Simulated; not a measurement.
This script for a relaxed scan of one distance of H₂MgO₂, SMILES [OH][Mg][OH] with the program's Python interface holds a mistake.

Script `h2mgo2.py`:
```python
# -*- coding: utf-8 -*-
"""Relaxed scan of one distance in H2MgO2."""

import dft as az
import numpy as np


def main():
    molecule = (
        az.Crystal.molecule()
        .atom("O", (-1.6641, -0.1492, -1.0468))
        .atom("Mg", (0.0026, -0.1566, -0.0348))
        .atom("O", (1.6924, -0.2016, 0.9769))
        .atom("H", (-2.3302, 0.0872, -0.3772))
        .atom("H", (2.3492, 0.3465, 0.4405))
    )

    calculation = molecule.calculation().basis(gaussian="def2-SVP").functional("HF")
    symbols = [site.symbol for site in molecule.cartesian_sites]
    pairs = [(0, 1), (0, 3), (1, 2), (2, 4)]
    print("held (A)   E (eV)        ", "  ".join(f"{symbols[i]}{i}-{symbols[j]}{j}" for i, j in pairs))
    for length in [1.79, 1.95, 2.11, 2.34, 2.63]:
        summary = calculation.relax(constraints=[az.DistanceConstraint((0, 1), at=length)], force_tolerance=0.02, max_steps=60).run().report
        xyz = np.array(summary["positions_ang"])
        print(f"{length:6.2f} {summary['etot']:14.5f}  ", "  ".join(f"{np.linalg.norm(xyz[i] - xyz[j]):.3f}" for i, j in pairs))


if __name__ == "__main__":
    main()
```

```console
$ python h2mgo2.py
held (A)   E (eV)         O0-Mg1  O0-H3  Mg1-O2  O2-H4
DeckWarning: relax.constraints: the input's atoms, or those drawn, lie off the distances that are held; a relaxation that starts there is brought onto them ahead of its first SCF, by positions alone, an atom by 7.99e-2 Å at the most. With the symmetry detection on, the symmetry is detected on the input's atoms as so brought (as typed, where only the drawn atoms reach the distances), and notices that speak of the structure as typed mean those atoms
Traceback (most recent call last):
  File "h2mgo2.py", line 29, in <module>
    main()
    ~~~~^^
  File "h2mgo2.py", line 25, in main
    print(f"{length:6.2f} {summary['etot']:14.5f}  ", "  ".join(f"{np.linalg.norm(xyz[i] - xyz[j]):.3f}" for i, j in pairs))
                           ~~~~~~~^^^^^^^^
KeyError: 'etot'
```
(Warnings from the package without file and line.)

Find the fault and give the corrected script.

The fault: the report has no such key (the free energy stands under free_energy_ev). Mended:

```diff
--- before
+++ after
@@ -24,3 +24,3 @@
         xyz = np.array(summary["positions_ang"])
-        print(f"{length:6.2f} {summary['etot']:14.5f}  ", "  ".join(f"{np.linalg.norm(xyz[i] - xyz[j]):.3f}" for i, j in pairs))
+        print(f"{length:6.2f} {summary['free_energy_ev']:14.5f}  ", "  ".join(f"{np.linalg.norm(xyz[i] - xyz[j]):.3f}" for i, j in pairs))
```

After the fix:

```console
$ python h2mgo2.py
held (A)   E (eV)         O0-Mg1  O0-H3  Mg1-O2  O2-H4
DeckWarning: relax.constraints: the input's atoms, or those drawn, lie off the distances that are held; a relaxation that starts there is brought onto them ahead of its first SCF, by positions alone, an atom by 7.99e-2 Å at the most. With the symmetry [...]
  1.79    -9534.64942   1.790  0.935  1.756  0.935
  1.95    -9534.37310   1.950  0.941  1.752  0.936
  2.11    -9533.89655   2.110  0.944  1.749  0.936
  2.34    -9533.04706   2.340  0.946  1.745  0.936
  2.63    -9531.95251   2.630  0.947  1.742  0.936
```
(Warnings from the package without file and line, shortened, repeats left out.)

What to keep in mind:
- Total energies depend on the basis set; only differences at equal settings carry meaning.
- The energies are electronic: no zero-point or thermal terms, and the basis set is short of its limit.
- Hardware and time: 26 s on 1 thread of Arm Neoverse V2, on a shared host, peak memory 0.17 GiB.
